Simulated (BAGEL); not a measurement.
# BNH3F (SMILES NBF) at PBE0/def2-TZVP (density fitting with qzvpp-jkfit)

What is the energy change on altering one bond length of BNH3F at PBE0/def2-TZVP (density fitting with qzvpp-jkfit)? 

Program for the calculation: BAGEL 1.2.2.

## 1. The molecule

BNH3F: 6 atoms, total charge 0, spin state singlet. As SMILES, `NBF`. The coordinates come from a PBE0-D4/def2-TZVP relaxation.

Bond lengths: N1–B2 1.389 Å, B2–F3 1.337 Å, N1–H4 1.004 Å, N1–H5 1.006 Å, B2–H6 1.196 Å. Angles: N1–B2–F3 119.2°, N1–B2–H6 121.8°, F3–B2–H6 119.0°, B2–N1–H4 122.4°, B2–N1–H5 122.9°, H4–N1–H5 114.6°.

## 2. The energy at PBE0/def2-TZVP (density fitting with qzvpp-jkfit)

The input, dft.json:

```json
{ "bagel" : [

{
  "title" : "molecule",
  "basis" : "def2-tzvp.json",
  "df_basis" : "qzvpp-jkfit",
  "angstrom" : true,
  "geometry" : [
    { "atom" : "N", "xyz" : [      -0.426400,       0.101100,      -0.582100 ] },
    { "atom" : "B", "xyz" : [       0.415700,      -0.151700,       0.493800 ] },
    { "atom" : "F", "xyz" : [       0.446700,       0.710400,       1.515900 ] },
    { "atom" : "H", "xyz" : [      -0.487800,      -0.513300,      -1.373400 ] },
    { "atom" : "H", "xyz" : [      -1.022000,       0.910700,      -0.632200 ] },
    { "atom" : "H", "xyz" : [       1.115700,      -1.121200,       0.531800 ] }
  ]
},

{ "title" : "ks", "xc_func" : "pbe0" },

{ "title" : "print", "file" : "orbitals.molden", "orbitals" : true }

]}
```

The basis set def2-TZVP is read from a file made from the Basis Set Exchange's data (not shown).

On the command line:

```bash
$ BAGEL_NUM_THREADS=1 BAGEL dft.json > dft.out
```

What it wrote:

```text
* using 1 threads per process

  ===============================================================
  ===============================================================

  *** Geometry ***

  { "atom" : "N", "xyz" : [     -0.805779,      0.191051,     -1.100010 ] },
  { "atom" : "B", "xyz" : [      0.785559,     -0.286671,      0.933147 ] },
  { "atom" : "F", "xyz" : [      0.844141,      1.342461,      2.864636 ] },
  { "atom" : "H", "xyz" : [     -0.921808,     -0.969996,     -2.595350 ] },
  { "atom" : "H", "xyz" : [     -1.931300,      1.720974,     -1.194685 ] },
  { "atom" : "H", "xyz" : [      2.108367,     -2.118761,      1.004956 ] },

  Number of auxiliary basis functions:      283

  Since a DF basis is specified, we compute 2- and 3-index integrals:
    o Being stored without compression. Storage requirement is 0.028 GB

  Number of basis functions:      111
  Number of electrons      :       24

    * METHOD: MOLECULE                             0.11

  *** Kohn-Sham DFT ***

    * Removing 9520 points whose weight is below 1.00e-10
    * Grid points: 79916

  === Nuclear Repulsion ===
    65.1806223695

       - DIIS with orbital gradients will be used.

  === KS iteration (pbe0 / def2-tzvp.json) ===
      0       -153.96164417          0.17813140           0.25
      1       -146.55911169          0.15110268           0.24
      2       -164.60704659          0.15440559           0.24
      3       -178.53359139          0.07022952           0.24
      4       -180.68033254          0.04053993           0.24
      5       -180.87392759          0.03058693           0.24
      6       -181.15843509          0.01433264           0.24
      7       -181.22400858          0.00496048           0.24
      8       -181.23128461          0.00088808           0.24
      9       -181.23154158          0.00016251           0.24
     10       -181.23154974          0.00002690           0.24
     11       -181.23154990          0.00000897           0.24
     12       -181.23154992          0.00000475           0.24
     13       -181.23154992          0.00000071           0.24
     14       -181.23154992          0.00000025           0.24
     15       -181.23154992          0.00000007           0.24
     16       -181.23154992          0.00000002           0.24
     17       -181.23154992          0.00000000           0.24
    * SCF iteration converged.

    * Permanent dipole moment:
           (    0.442612,     0.109069,     0.838110) a.u.

    * METHOD: KS                                   4.74

    * METHOD: PRINT                                0.03

  ===============================================================
```

It took 5.1 s on 1 thread of Arm Neoverse V1, shared host; peak memory 0.4 GiB.

## 3. The distorted shape at the same level

The input, calc.json:

```json
{ "bagel": [

{
  "title": "molecule",
  "basis": "def2-tzvp.json",
  "df_basis": "qzvpp-jkfit",
  "angstrom": true,
  "geometry": [
    { "atom": "N", "xyz": [      -0.435699,      -0.157510,      -0.888707 ] },
    { "atom": "B", "xyz": [       0.406401,      -0.410310,       0.187193 ] },
    { "atom": "F", "xyz": [       0.446700,       0.710400,       1.515900 ] },
    { "atom": "H", "xyz": [      -0.497099,      -0.771910,      -1.680007 ] },
    { "atom": "H", "xyz": [      -1.031299,       0.652090,      -0.938807 ] },
    { "atom": "H", "xyz": [       1.106401,      -1.379810,       0.225193 ] }
  ]
},

{
  "title": "ks",
  "xc_func": "pbe0"
},

{
  "title": "print",
  "file": "orbitals.molden",
  "orbitals": true
}

]}
```

The basis set def2-TZVP is read from a file made from the Basis Set Exchange's data (not shown).

On the command line:

```bash
$ BAGEL_NUM_THREADS=1 BAGEL calc.json > calc.out
```

What it wrote:

```text
* using 1 threads per process

  ===============================================================
  ===============================================================

  *** Geometry ***

  { "atom" : "N", "xyz" : [     -0.823352,     -0.297651,     -1.679413 ] },
  { "atom" : "B", "xyz" : [      0.767987,     -0.775374,      0.353744 ] },
  { "atom" : "F", "xyz" : [      0.844141,      1.342461,      2.864636 ] },
  { "atom" : "H", "xyz" : [     -0.939381,     -1.458698,     -3.174753 ] },
  { "atom" : "H", "xyz" : [     -1.948873,      1.232272,     -1.774088 ] },
  { "atom" : "H", "xyz" : [      2.090795,     -2.607463,      0.425553 ] },

  Number of auxiliary basis functions:      283

  Since a DF basis is specified, we compute 2- and 3-index integrals:
    o Being stored without compression. Storage requirement is 0.028 GB

  Number of basis functions:      111
  Number of electrons      :       24

    * METHOD: MOLECULE                             0.11

  *** Kohn-Sham DFT ***

    * Removing 9014 points whose weight is below 1.00e-10
    * Grid points: 80422

  === Nuclear Repulsion ===
    58.6091313325

       - DIIS with orbital gradients will be used.

  === KS iteration (pbe0 / def2-tzvp.json) ===
      0       -154.06325611          0.16901529           0.25
      1       -147.48640293          0.15259212           0.25
      2       -164.16209868          0.14795152           0.25
      3       -178.68520740          0.05104218           0.24
      4       -180.81861074          0.03332181           0.25
      5       -181.00546883          0.01988279           0.24
      6       -181.16475437          0.00489079           0.25
      7       -181.16879089          0.00303001           0.25
      8       -181.17213767          0.00055843           0.24
      9       -181.17223992          0.00011695           0.24
     10       -181.17224344          0.00006269           0.24
     11       -181.17224452          0.00000543           0.25
     12       -181.17224453          0.00000127           0.25
     13       -181.17224453          0.00000072           0.25
     14       -181.17224453          0.00000026           0.25
     15       -181.17224453          0.00000004           0.24
     16       -181.17224453          0.00000001           0.24
     17       -181.17224453          0.00000000           0.24
    * SCF iteration converged.

    * Permanent dipole moment:
           (    0.540601,     0.566015,     1.511689) a.u.

    * METHOD: KS                                   4.88

    * METHOD: PRINT                                0.03

  ===============================================================
```

Run time: 5.4 s. Hardware: 1 thread of Arm Neoverse V1, shared host; peak memory 0.41 GiB.

## 4. Summary of results

Level: PBE0/def2-TZVP (density fitting with qzvpp-jkfit).

| quantity | value |
| --- | --- |
| first shape: total energy | -181.23155 Eh |
| first shape: dipole moment | 2.42 D |
| first shape: HOMO energy | -8.57 eV |
| first shape: LUMO energy | 0.93 eV |
| first shape: HOMO–LUMO gap | 9.50 eV |
| distorted shape: total energy | -181.17224 Eh |
| distorted shape: dipole moment | 4.33 D |
| distorted shape: HOMO energy | -9.25 eV |
| distorted shape: LUMO energy | -0.13 eV |
| distorted shape: HOMO–LUMO gap | 9.11 eV |
| energy change with the B2–F3 bond stretched from 1.337 to 1.739 Å | 1.614 eV |

**Reading.** With the B2–F3 bond stretched from 1.337 to 1.739 Å the energy rises by 1.61 eV (37 kcal/mol).
